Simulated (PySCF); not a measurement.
Bonds broken one at a time in the series cyclopropyl-X. Gas-phase values, no solvent. One relaxed conformer stands for each flexible species; it need not be the lowest. Strings in code marks are SMILES.

All values below come from PBE-D3(BJ)/def2-TZVP // TPSSh-D3(BJ)/def2-TZVP (PySCF). 

```csv
species,dipole moment (D)
whole molecule (`FC1CC1`),1.66
whole molecule (`BrC1CC1`),___
whole molecule (`N#CC1CC1`),4.31
whole molecule (`SC1CC1` (H–S–C–C torsion 143°)),–
radical fragment (`[CH]=C`),0.73
whole molecule (`C1C(C#C)C1`),1.03
```

**Question.** Some entries are withheld; supply them.

**Answer.** 
- whole molecule (`BrC1CC1`), dipole moment (D): 1.95
